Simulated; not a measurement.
The gradient vanishes at this geometry of [SiH2]+.

```xyz
3

Si     0.0030     0.0022     0.5010
H     -0.0123    -1.2876    -0.2448
H      0.0094     1.2854    -0.2562
```
Charge +1, spin multiplicity 2.

Q: Is this stationary point a minimum or a saddle point for B3LYP (VWN5)/def2-TZVP, unrestricted? Give the evidence from the Hessian.

A: Minimum. Modes (cm⁻¹): 908, 2134, 2217. No other multiplicity that converged ends lower. At this point <S²> = 0.75.
